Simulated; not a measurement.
**Molecular dynamics of C2H7B**

Input:

```yaml
crystal:
  periodic: [false, false, false]
  atoms:
    - { symbol: B, position_ang: [-0.000239, -0.08803, -0.066047] }
    - { symbol: H, position_ang: [-0.002054, -0.277156, 1.135991] }
    - { symbol: C, position_ang: [1.373967, 0.096547, -0.7858] }
    - { symbol: H, position_ang: [1.768769, -0.935375, -0.89977] }
    - { symbol: H, position_ang: [1.321572, 0.526794, -1.798362] }
    - { symbol: H, position_ang: [2.131378, 0.625479, -0.186259] }
    - { symbol: C, position_ang: [-1.372855, -0.043242, -0.810886] }
    - { symbol: H, position_ang: [-2.124528, -0.742529, -0.411915] }
    - { symbol: H, position_ang: [-1.778393, 0.967033, -0.590925] }
    - { symbol: H, position_ang: [-1.317618, -0.129621, -1.907526] }
basis:
  gaussian: { orbitals: def2-SVP }
hamiltonian:
  xc: r2scan
  dispersion: d4
md:
  timestep: 0.5
  n_steps: 150
  ensemble: nvt_nose_hoover
  temperature: 2000.0
  initial_velocities: maxwell_boltzmann
  seed: 734510
  nose_hoover: { tau: 20.0, chain_length: 5 }
```

Command:

```bash
$ dft run input.yaml --threads 1 --pin off --max-ram 2048MiB --backend cpu --events-out ev --progress --plain --runs-dir out
```

It starts from a relaxed structure.

Output, in part (step lines, the closing report, with atoms numbered from 0):

```
md step     0: t =     0.00 fs  T =  2000.0 K  F+E_penalty+E_count = -2860.41812496 eV  E_kin = 2.068160 eV  conserved = -2858.34996498 eV  (25 SCF iters)
[... lines left out ...]
Total energy: -2857.91797929 eV, -105.0265485725 hartree
Atom 0 at    -0.010215     0.249517    -0.042125 Å, force     0.380951     4.426033    -2.512940 eV/Å
Atom 1 at     0.182753     1.529354     0.564438 Å, force    -1.089690    -2.901521    -0.025368 eV/Å
Atom 2 at     1.298712    -0.063490    -0.756252 Å, force     5.353289    -0.659444     0.919795 eV/Å
Atom 3 at     1.541037    -0.182915    -1.834184 Å, force    -1.291625    -0.103098    -0.030035 eV/Å
Atom 4 at     2.286326     0.534906    -0.457692 Å, force    -2.093460    -0.454643    -0.116928 eV/Å
Atom 5 at     1.716015    -1.045945    -0.371764 Å, force    -0.588391     0.069671    -0.155138 eV/Å
Atom 6 at    -1.316767    -0.145369    -0.803709 Å, force    -1.948990    -3.946539    -0.606689 eV/Å
Atom 7 at    -1.491377    -1.175609    -1.434790 Å, force     1.820665     0.957316     1.708239 eV/Å
Atom 8 at    -2.115811    -0.364698    -0.096296 Å, force    -0.885074     0.685921     0.329838 eV/Å
Atom 9 at    -1.784447     0.243472    -1.722622 Å, force     0.342326     1.926306     0.489225 eV/Å
Dipole moment:    -0.008393    -0.251123    -0.098997 e Å
```

The steps, from the saved trajectory:

```csv
time (fs),T (K),potential energy less start (eV),conserved less start (meV/atom)
0,2000,0.000,0.00
2.5,1101,0.946,1.37
5,860,1.203,0.87
7.5,537,1.563,1.03
10,865,1.254,0.48
12.5,1003,1.199,1.28
15,1436,0.864,0.75
17.5,1224,1.232,0.98
20,998,1.583,1.64
22.5,1517,1.188,0.53
25,994,1.852,1.58
27.5,1575,1.356,1.10
30,1505,1.540,1.29
32.5,1961,1.148,0.87
35,1736,1.477,1.92
37.5,1743,1.519,0.88
40,1478,1.852,1.37
42.5,1331,2.067,2.03
45,1727,1.723,1.32
47.5,1432,2.111,2.05
50,2438,1.157,0.93
52.5,2210,1.521,1.87
55,2210,1.603,1.43
57.5,2037,1.868,1.56
60,1148,2.859,2.85
62.5,2301,1.729,1.23
65,2533,1.608,1.96
67.5,2819,1.404,1.71
70,2486,1.811,1.38
72.5,1673,2.694,2.10
75,1896,2.500,1.86
```

The run went to its last step. The conserved energy stayed within 2.9 meV per atom of its start (net change 1.9 meV per atom), so the integration is sound. A run of 0.075 ps of so small a system gives no equilibrium averages.

The same pairs are bonded in the first frame and the last. Pairs count as bonded within 1.25 times the sum of covalent radii (0.12 Å more for H–H).

Last frame:

```xyz
10
Properties=species:S:1:pos:R:3
B -0.010 0.249 -0.042
H 0.183 1.529 0.564
C 1.299 -0.064 -0.756
H 1.541 -0.183 -1.834
H 2.286 0.535 -0.458
H 1.716 -1.046 -0.372
C -1.317 -0.145 -0.804
H -1.491 -1.176 -1.435
H -2.116 -0.365 -0.096
H -1.784 0.243 -1.723
```

Time of the run: 12 min on 1 thread of Arm Neoverse N1, with other jobs on the host, peak memory 0.14 GiB.
